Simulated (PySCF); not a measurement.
# SiH2Cl (chlorosilyl radical): UCCSDT/STO-3G

Aim: the vertical ionisation energy of SiH2Cl (chlorosilyl radical) at UCCSDT/STO-3G, from 2 runs. 

The results are computed with PySCF 2.14.0.

9 further runs of the same task are left out: 9 set aside as unsound or not needed.

## (1) Starting point

The species is SiH2Cl (4 atoms), meant as a doublet with charge 0. SMILES: `[SiH2]Cl`. The coordinates come from a GFN2-xTB relaxation.

Bond lengths: Si1–Cl2 2.022 Å, Si1–H3 1.451 Å, Si1–H4 1.451 Å. Angles: Cl2–Si1–H3 110.3°, Cl2–Si1–H4 110.2°, H3–Si1–H4 114.9°.

## (2) A single-point energy at UCCSDT/STO-3G

File job.py:

```python
# [SiH2]Cl
from pyscf import gto, scf, cc

mol = gto.M(
    atom='''
Si    -0.283580     0.237700     0.131590
Cl     1.597690    -0.059610     0.811090
H     -1.065000    -0.978280     0.263310
H     -0.249110     0.800200    -1.205980
''',
    verbose=3,
    spin=1,
    basis='sto-3g',
    max_memory=1860,
)

myscf = scf.UHF(mol)
myscf.conv_tol = 1e-10
myscf.kernel()
if not myscf.converged:
    myscf = myscf.newton().run(myscf.mo_coeff, myscf.mo_occ)

mycc = cc.CCSDT(myscf, frozen=10)
mycc.kernel()
etot = mycc.e_tot
print('E = %.10f Eh' % etot)
```

Run with:

```bash
$ OMP_NUM_THREADS=1 python job.py
```

Standard output:

```text
converged SCF energy = -741.340514622796  <S^2> = 0.75151575  2S+1 = 2.0015152
_make_eris_incore_UCCSDT

WARN: A large `blksize_v_aaa` is being used, which may cause large memory consumption
      for storing contraction intermediates. If memory is sufficient, consider using
      `pyscf.cc.uccsdt_highm.UCCSDT` instead.

WARN: A large `blksize_v_aab` is being used, which may cause large memory consumption
      for storing contraction intermediates. If memory is sufficient, consider using
      `pyscf.cc.uccsdt_highm.UCCSDT` instead.

UCCSDT converged
E(UCCSDT) = -741.3895376382067   E_corr = -0.04902301541047417
E_corr(same-spin) = -0.00211907187072641
E_corr(oppo-spin) = -0.0469039435397478
E = -741.3895376382 Eh
```

It took 0.78 s on 1 thread of Arm Neoverse V2, shared host; peak memory 0.1 GiB.

## (3) The singlet cation at the same level

File input.xyz:

```xyz
4

Si    -0.283580     0.237700     0.131590
Cl     1.597690    -0.059610     0.811090
H     -1.065000    -0.978280     0.263310
H     -0.249110     0.800200    -1.205980
```

File job.py:

```python
from pyscf import gto, scf, cc

system = gto.M(
    atom='input.xyz',
    basis='sto-3g',
    spin=0,
    verbose=3,
    max_memory=1860,
    charge=1,
)

mf = scf.RHF(system)
mf.conv_tol = 1e-10
mf.kernel()
if not mf.converged:
    mf = mf.newton().run(mf.mo_coeff, mf.mo_occ)

mycc = cc.CCSDT(mf, frozen=10)
mycc.kernel()
e_tot = mycc.e_tot
print('Final energy', e_tot)
```

Run with:

```bash
$ OMP_NUM_THREADS=1 python job.py
```

Standard output:

```text
converged SCF energy = -741.09736356366
_make_eris_incore_RCCSDT

WARN: A large `blksize` is being used, which may cause large memory consumption
      for storing contraction intermediates. If memory is sufficient, consider using
      `pyscf.cc.rccsdt_highm.RCCSDT` instead.

WARN: A large `blksize_oovv` is being used, which may cause large memory consumption
      for storing contraction intermediates. If memory is sufficient, consider using
      `pyscf.cc.rccsdt_highm.RCCSDT` instead.

WARN: A large `blksize_oooo` is being used, which may cause large memory consumption
      for storing contraction intermediates. If memory is sufficient, consider using
      `pyscf.cc.rccsdt_highm.RCCSDT` instead.

RCCSDT converged
E(RCCSDT) = -741.1698809529482   E_corr = -0.07251738928791106
E_corr(same-spin) = -0.00681939098977504
E_corr(oppo-spin) = -0.065697998298136
Final energy -741.1698809529482
```

Run time: 0.7 s. Hardware: 1 thread of Arm Neoverse V2, shared host; peak memory 0.1 GiB.

## (4) Outcome

Level: UCCSDT/STO-3G, 10 core orbitals frozen.

```
                                                                  quantity          value
                                              doublet SiH2Cl: total energy  -741.38954 Eh
                      doublet SiH2Cl: dipole moment (Hartree–Fock density)         2.95 D
doublet SiH2Cl: HOMO energy (Hartree–Fock orbitals) (highest over α and β)       -7.13 eV
 doublet SiH2Cl: LUMO energy (Hartree–Fock orbitals) (lowest over α and β)        5.44 eV
              doublet SiH2Cl: correlation energy (10 core orbitals frozen)      -49.0 mEh
                         doublet SiH2Cl: ⟨S²⟩ of the reference determinant          0.752
                                             doublet SiH2Cl: T1 diagnostic          0.006
                                              singlet cation: total energy  -741.16988 Eh
                       singlet cation: HOMO energy (Hartree–Fock orbitals)      -17.72 eV
                       singlet cation: LUMO energy (Hartree–Fock orbitals)       -5.89 eV
                     singlet cation: HOMO–LUMO gap (Hartree–Fock orbitals)       11.83 eV
              singlet cation: correlation energy (10 core orbitals frozen)      -72.5 mEh
                                             singlet cation: T1 diagnostic          0.027
                        vertical ionisation energy (to the singlet cation)       5.977 eV
```

What this shows: Removing an electron at fixed nuclei costs 5.98 eV (138 kcal/mol). In a minimal basis such a difference can be off by several eV, whatever the method. The T1 diagnostic (singlet cation) of 0.027 is above the customary mark for such species, so a single reference may not serve. Mulliken charges (singlet cation) of the mean-field density run from -0.12 on Cl2 to +1.06 on Si1; they depend strongly on the basis.
